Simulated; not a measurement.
Born–Oppenheimer molecular dynamics of C3H3N2 + H2O (11 atoms, charge -1, multiplicity 1). It starts from a relaxed structure.

Theory: RHF/STO-3G.

```
ensemble        : NVT, Langevin thermostat
time step       : 0.5 fs
steps asked     : 250
set temperature : 1000 K
friction        : 0.001 /fs
seed            : 286711
```

Frames 5 fs apart, positions in Å, forces in eV/Å.

Velocities at 50.0 fs (Å/ps):

```
O 6.86 -1.65 0.25
H 12.70 -11.32 7.19
C -0.15 9.98 5.56
C 2.36 -1.36 2.09
N 0.67 -6.45 5.14
C -10.91 -4.00 -9.66
N -8.44 0.77 -11.14
H 37.28 2.51 20.22
H 36.67 25.32 5.32
H -1.56 -3.51 18.96
H -28.58 1.14 -48.91
```

```xyz
11
Properties=species:S:1:pos:R:3:forces:R:3 time_fs=50.0 energy_less_start_eV=0.640 T=611
O 0.404 0.460 -3.054 -1.50 -0.22 0.73
H -0.516 0.086 -3.130 0.21 -0.12 -1.19
C -1.119 0.066 0.374 -0.30 -0.42 0.92
C 0.128 0.297 -0.184 -2.06 1.56 -3.65
N 0.963 -0.126 0.783 -0.18 -1.85 4.03
C 0.231 -0.620 1.895 -4.13 0.17 -0.83
N -1.106 -0.528 1.663 3.70 0.63 -0.67
H -2.104 0.286 -0.017 0.30 0.04 -0.42
H 0.299 0.555 -2.061 1.48 0.26 1.00
H 1.968 -0.180 0.790 0.96 0.18 -0.47
H 0.529 -1.065 2.811 1.53 -0.22 0.55
11
Properties=species:S:1:pos:R:3:forces:R:3 time_fs=55.0 energy_less_start_eV=0.557 T=662
O 0.436 0.451 -3.044 1.28 0.78 -0.04
H -0.447 0.025 -3.167 -0.06 0.07 0.99
C -1.114 0.109 0.402 -1.08 1.43 -4.23
C 0.124 0.304 -0.202 0.06 1.02 -0.69
N 0.966 -0.172 0.833 -0.68 0.26 -1.03
C 0.143 -0.642 1.840 3.06 -2.51 4.51
N -1.121 -0.521 1.605 -0.51 -0.38 1.86
H -2.084 0.360 -0.060 0.91 -0.30 0.38
H 0.542 0.618 -2.039 -1.41 -1.02 -0.52
H 1.999 -0.185 0.828 -0.81 -0.18 0.18
H 0.586 -1.136 2.751 -0.76 0.84 -1.41
11
Properties=species:S:1:pos:R:3:forces:R:3 time_fs=60.0 energy_less_start_eV=0.591 T=655
O 0.480 0.447 -3.039 -0.03 -0.09 0.47
H -0.383 -0.037 -3.057 -0.04 -0.01 -0.32
C -1.116 0.172 0.365 2.30 -0.14 -1.83
C 0.123 0.329 -0.234 1.06 -0.16 1.78
N 0.947 -0.219 0.870 -2.04 1.45 -3.50
C 0.094 -0.700 1.845 2.33 0.58 -1.06
N -1.137 -0.514 1.568 -2.31 -0.13 1.52
H -2.019 0.420 -0.088 -1.86 0.40 -0.72
H 0.557 0.510 -2.034 -0.07 0.13 0.18
H 1.964 -0.224 0.880 0.15 -0.33 0.33
H 0.580 -1.145 2.626 0.52 -1.70 3.13
11
Properties=species:S:1:pos:R:3:forces:R:3 time_fs=65.0 energy_less_start_eV=0.665 T=618
O 0.525 0.441 -3.026 -0.95 -0.83 1.72
H -0.315 -0.095 -3.001 0.05 0.08 -1.25
C -1.104 0.230 0.284 -2.12 -1.42 1.31
C 0.146 0.357 -0.234 1.21 -0.06 0.47
N 0.901 -0.243 0.856 0.66 -0.21 -0.23
C 0.097 -0.764 1.862 -2.46 -0.02 0.79
N -1.186 -0.509 1.551 1.64 0.29 0.10
H -2.102 0.512 -0.169 2.03 -0.46 0.68
H 0.551 0.450 -2.004 0.86 0.91 -0.16
H 1.910 -0.341 0.981 0.23 0.25 -0.77
H 0.505 -1.302 2.812 -1.14 1.47 -2.66
11
Properties=species:S:1:pos:R:3:forces:R:3 time_fs=70.0 energy_less_start_eV=0.802 T=565
O 0.563 0.424 -2.990 1.57 0.97 -0.11
H -0.234 -0.134 -3.138 -0.26 -0.09 1.07
C -1.115 0.255 0.234 3.20 -2.81 4.16
C 0.185 0.385 -0.217 -0.77 -0.13 0.30
N 0.865 -0.268 0.836 2.22 -1.26 1.61
C 0.048 -0.813 1.866 -4.66 3.91 -5.72
N -1.219 -0.500 1.536 1.46 0.73 -1.42
H -1.991 0.574 -0.203 -2.14 0.75 -1.01
H 0.667 0.561 -1.977 -1.49 -0.91 -0.73
H 1.887 -0.423 0.909 -0.56 0.33 -0.53
H 0.305 -1.318 2.717 1.44 -1.48 2.38
11
Properties=species:S:1:pos:R:3:forces:R:3 time_fs=75.0 energy_less_start_eV=0.567 T=741
O 0.617 0.411 -2.954 -0.50 -0.42 -0.99
H -0.176 -0.179 -3.105 0.53 0.39 0.08
C -1.099 0.233 0.250 -1.06 1.44 -1.04
C 0.204 0.414 -0.195 -1.60 -1.10 0.73
N 0.859 -0.311 0.832 -0.51 0.31 -0.04
C -0.068 -0.822 1.803 5.51 -1.57 1.64
N -1.238 -0.482 1.498 -4.13 1.30 -1.89
H -2.002 0.667 -0.279 1.41 -1.06 1.48
H 0.535 0.545 -1.973 0.09 0.07 1.12
H 1.852 -0.450 0.740 0.89 -0.67 0.90
H 0.261 -1.419 2.722 -0.62 1.32 -2.00
11
Properties=species:S:1:pos:R:3:forces:R:3 time_fs=80.0 energy_less_start_eV=0.579 T=756
O 0.672 0.398 -2.918 -1.44 -0.14 2.08
H -0.098 -0.212 -3.071 0.14 -0.19 -0.91
C -1.079 0.234 0.258 -0.41 1.47 -0.56
C 0.194 0.420 -0.161 0.94 -0.85 -0.99
N 0.856 -0.353 0.825 0.20 0.37 -0.46
C -0.106 -0.843 1.736 1.70 0.02 -0.32
N -1.308 -0.449 1.431 0.28 -1.35 1.08
H -1.919 0.635 -0.184 -2.07 1.16 -1.28
H 0.433 0.522 -1.907 1.64 0.41 -0.84
H 1.866 -0.597 0.741 -1.20 -0.01 0.77
H 0.204 -1.430 2.550 0.22 -0.88 1.44
11
Properties=species:S:1:pos:R:3:forces:R:3 time_fs=85.0 energy_less_start_eV=0.730 T=644
O 0.713 0.385 -2.867 1.56 0.98 -1.62
H 0.025 -0.247 -3.168 -0.58 -0.19 0.99
C -1.094 0.275 0.246 -3.23 2.46 -1.67
C 0.196 0.410 -0.148 1.68 0.48 -2.63
N 0.843 -0.384 0.812 -1.24 -0.41 0.93
C -0.108 -0.870 1.676 -3.79 -0.74 2.29
N -1.379 -0.434 1.382 4.52 -2.66 1.98
H -2.000 0.726 -0.221 1.50 -0.22 0.14
H 0.600 0.554 -1.889 -0.94 -0.80 0.90
H 1.773 -0.786 0.900 0.60 0.60 -0.69
H 0.146 -1.511 2.535 -0.09 0.51 -0.64
11
Properties=species:S:1:pos:R:3:forces:R:3 time_fs=90.0 energy_less_start_eV=0.363 T=857
O 0.765 0.384 -2.829 -0.53 -0.75 -0.01
H 0.073 -0.309 -3.082 0.72 0.79 0.49
C -1.148 0.349 0.212 3.35 -0.42 0.03
C 0.223 0.402 -0.179 -1.82 -0.11 -0.27
N 0.815 -0.419 0.811 -1.42 -0.26 0.50
C -0.176 -0.909 1.654 -1.24 -0.22 1.02
N -1.386 -0.456 1.363 1.02 0.02 -0.49
H -1.949 0.840 -0.312 -0.23 -0.04 0.24
H 0.645 0.424 -1.803 -0.08 0.21 -0.55
H 1.744 -0.827 0.929 0.36 0.57 -0.75
H 0.070 -1.567 2.488 -0.14 0.21 -0.21
11
Properties=species:S:1:pos:R:3:forces:R:3 time_fs=95.0 energy_less_start_eV=0.618 T=689
O 0.811 0.377 -2.792 0.39 -0.09 -0.06
H 0.151 -0.318 -2.964 -0.81 -0.90 -1.19
C -1.141 0.418 0.181 3.29 -1.84 0.65
C 0.216 0.390 -0.221 -2.19 -0.67 2.15
N 0.766 -0.456 0.815 -0.04 0.56 -1.29
C -0.265 -0.952 1.653 4.17 -0.02 -0.66
N -1.379 -0.470 1.336 -4.48 2.79 -2.01
H -1.938 0.933 -0.338 -0.18 -0.35 0.50
H 0.668 0.351 -1.794 0.70 1.40 0.66
H 1.761 -0.743 0.824 -0.86 -0.11 0.27
H -0.031 -1.615 2.444 0.01 -0.76 0.97
11
Properties=species:S:1:pos:R:3:forces:R:3 time_fs=100.0 energy_less_start_eV=0.722 T=563
O 0.853 0.358 -2.759 1.05 0.64 -0.80
H 0.190 -0.348 -3.006 0.17 0.48 1.21
C -1.079 0.451 0.161 -5.08 -1.50 2.01
C 0.172 0.365 -0.232 3.26 0.26 0.56
N 0.712 -0.480 0.800 0.34 -0.05 -0.87
C -0.292 -0.994 1.649 -0.57 0.49 -0.11
N -1.428 -0.442 1.283 0.21 0.51 0.14
H -1.974 0.954 -0.256 1.38 -0.37 0.07
H 0.785 0.529 -1.734 -1.24 -1.19 -0.95
H 1.700 -0.702 0.786 0.41 -0.70 0.47
H -0.159 -1.728 2.504 0.06 1.43 -1.73
11
Properties=species:S:1:pos:R:3:forces:R:3 time_fs=105.0 energy_less_start_eV=0.588 T=682
O 0.913 0.343 -2.735 -0.37 -0.44 -1.23
H 0.209 -0.353 -2.865 0.39 0.18 -0.38
C -1.091 0.446 0.181 -1.52 -1.78 1.22
C 0.177 0.342 -0.233 1.92 0.75 0.55
N 0.672 -0.505 0.771 1.35 -1.59 0.67
C -0.327 -1.013 1.631 -2.94 4.42 -4.16
N -1.477 -0.406 1.233 1.89 -1.45 2.17
H -1.881 0.972 -0.237 -1.41 1.25 -1.23
H 0.693 0.537 -1.778 0.37 0.18 1.01
H 1.657 -0.790 0.847 -0.26 -0.10 -0.15
H -0.231 -1.705 2.398 0.58 -1.43 1.55
```

Of the whole run (125 fs, mean temperature of the second half 684 K): The mean temperature of the second half is 32 % below the set value. A run of 0.12 ps of so small a system gives no equilibrium averages. Limits of this set-up: minimal basis, an anion without diffuse functions, the dipole of an ion depends on the origin.

Run time: 2.8 min on 1 CPU thread of a shared host.
